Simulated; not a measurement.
Relaxing CaFe2

Method: DFT PBE, scalar-relativistic, plane waves, PAW. Cutoff 420 eV, Γ-centred k mesh, Gaussian smearing, collinear spin, first started from parallel moments.

The start puts CaFe2 on the tetragonal zirconia structure type (P4_2/nmc, No. 137), with Ca in place of Zr, Fe in place of O, at a guessed volume.

```xyz
6
Lattice="4.2017 0.0000 0.0000 0.0000 4.2017 0.0000 0.0000 0.0000 6.0488" Properties=species:S:1:pos:R:3 pbc="T T T"
Ca    0.0000    0.0000    0.0000
Ca    2.1008    2.1008    3.0244
Fe    0.0000    2.1008    1.2279
Fe    0.0000    2.1008    4.2523
Fe    2.1008    0.0000    1.7965
Fe    2.1008    0.0000    4.8209
```

Cell and atoms relax at zero pressure; the relaxation can't lower the symmetry of the start. After a coarse first stage the cell is made exact in the group found at 0.06 Å.

Formation energies are uncorrected and refer to the elements' standard structures at the same level.

Problem. What does it relax into?

Solution. It keeps P4_2/nmc (No. 137), but not the shape of the type it started on. Conventional cell: a = 5.636 Å, c = 4.447 Å. Ca is coordinated by 4 Fe at 2.91 Å and 4 Fe at 3.18 Å; around Fe lie 2 Fe at 2.22 Å.

```cif
data_structure
_symmetry_space_group_name_H-M 'P4_2/nmc:1'
_symmetry_Int_Tables_number 137
_cell_length_a 5.6362
_cell_length_b 5.6362
_cell_length_c 4.4470
_cell_angle_alpha 90.000
_cell_angle_beta 90.000
_cell_angle_gamma 90.000
_cell_volume 141.27
loop_
_atom_site_label
_atom_site_type_symbol
_atom_site_symmetry_multiplicity
_atom_site_Wyckoff_symbol
_atom_site_fract_x
_atom_site_fract_y
_atom_site_fract_z
_atom_site_occupancy
Ca1 Ca 2 a 0.00000 0.00000 0.00000 1
Fe1 Fe 4 d 0.00000 0.50000 0.16677 1
```

Problem. What are its volume, energy, gap and moment?

Solution. The volume per atom is 23.54 Å³. The density is 3.57 g/cm³. The energy over the elements is 1.02 eV/atom and the gap on the 8×8×8 mesh is 0 eV (a metal). The net moment per atom is 1.72 μB and the largest site moment is 2.57 μB.

The final run used a 8×8×8 mesh on its 6-atom cell and 0.10 eV smearing. The k mesh leaves about 4 meV/atom of noise in metals. A structure relaxed within its symmetry needn't be a true minimum.

Cost: 3 runs of about 18 core-minutes in all, on Intel Xeon Platinum 8259CL (Skylake/Cascade Lake) (shared hosts).